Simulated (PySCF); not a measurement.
## tert-butylamine, C4H11N

Geometry:
```tsv
atom	x (Å)	y (Å)	z (Å)
C1	-0.146	-1.389	-0.409
C2	-0.036	0.036	0.135
C3	-1.097	0.917	-0.510
C4	1.350	0.594	-0.157
N5	-0.237	0.096	1.585
H6	-1.132	-1.809	-0.193
H7	0.003	-1.420	-1.493
H8	0.606	-2.036	0.051
H9	-2.101	0.544	-0.283
H10	-1.022	1.938	-0.133
H11	-0.985	0.932	-1.596
H12	1.543	0.620	-1.232
H13	2.124	-0.026	0.306
H14	1.442	1.606	0.241
H15	-1.153	-0.270	1.822
H16	0.441	-0.494	2.053
```

Computed with quadratic response CAM-B3LYP/def2-TZVPD first hyperpolarisability, Taylor convention, gas phase (PySCF 2.14.0). Geometry: PBE0-D3(BJ)/def2-TZVP.

(1) Give the tensor of the second harmonic β(−2ω;ω,ω) at 1907 nm in the axes of these coordinates.

Answers

(1) In au, Taylor convention; rows are the first index (the induced dipole):
|  | xx | yy | zz | xy | xz | yz |
| --- | --- | --- | --- | --- | --- | --- |
| x | +17.1 | -3.1 | -10.5 | +21.8 | -16.6 | +1.4 |
| y | +21.8 | +3.9 | +11.4 | -3.1 | +1.4 | -19.4 |
| z | -16.7 | -19.0 | +46.1 | +1.5 | -10.5 | +11.5 |

Norm of βᵢ = ⅓ Σⱼ (βᵢⱼⱼ + βⱼᵢⱼ + βⱼⱼᵢ): 38.8 au, hyper-Rayleigh value 27.2 au.

Run time: the PySCF run behind this (16 atoms in its input) took 52 s (wall time) on one thread of Arm Neoverse V1, with a peak memory of 1.1 GiB. The host was shared with other jobs.
